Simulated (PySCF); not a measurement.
How strong are the bonds of `CSCCS` (C3H8S2)?

System: `CSCCS` (C3H8S2). Coordinates in Å; atoms count from 1 in this order:
```
C     2.1543    0.2113   -0.4175
S     0.9303   -0.8699   -1.1871
C    -0.3965   -0.7990    0.0463
C    -1.1546    0.5167    0.0537
S    -2.4615    0.5891    1.3180
H     2.4140   -0.1402    0.5927
H     3.0551    0.1641   -1.0450
H     1.8225    1.2591   -0.3706
H    -1.0732   -1.6277   -0.2164
H     0.0083   -1.0213    1.0469
H    -0.4844    1.3516    0.3095
H    -1.5694    0.7331   -0.9418
H    -3.2513   -0.3648    0.7793
```

Energies: B3LYP-D3(BJ)/def2-TZVP (PySCF, density fitting, integration grid level 2) on PBE0-D3(BJ)/def2-SVP structures. Thermal corrections: GFN2-xTB frequencies, unscaled, ideal gas at 298.15 K and 1 bar, quasi-RRHO entropy. These were taken at the GFN2-xTB minima.

```tsv
bond	r / Å	radicals	BDE(298 K) / kJ/mol	BDFE / kJ/mol	D₀ / kJ/mol	Dₑ / kJ/mol
S2–C3	1.813	C[S] + [CH2]CS	284	230	281	299
C1–S2	1.805	CH3• + [S]CCS	292	245	287	309
C4–S5	1.820	[CH2]CSC + SH•	293	243	288	308
C3–C4	1.518	[CH2]SC + [CH2]S	295	239	291	316
S5–H	1.351	CSCC[S] + H•	359	326	354	376
C3–H	1.102	CS[CH]CS + H•	370	333	363	398
C4–H	1.101	CSC[CH]S + H•	375	341	369	404
C1–H	1.101	[CH2]SCCS + H•	382	346	375	411
```

Homolysis to relaxed radicals in the gas phase; the table need not hold every single bond outside rings.

Lowest value: S2–C3 (284 kJ/mol); highest value: C1–H (382 kJ/mol).

Known limits: the order of S2–C3 and C1–S2, of C1–S2 and C4–S5, of C4–S5 and C3–C4, of C3–H and C4–H and of more pairs is undecided: the gaps lie inside the method's error (some 10 kJ/mol, one structure a species); in free energy S5–H and C3–H (by 7.2 kJ/mol) differ by less than the method's error (some 10 kJ/mol), so that order is undecided.

Cost: the PySCF run behind this (13 atoms in its input) took 17 min (wall time) on one thread of Intel Xeon at 2.5 GHz, with a peak memory of 0.59 GiB. The host was shared with other jobs.
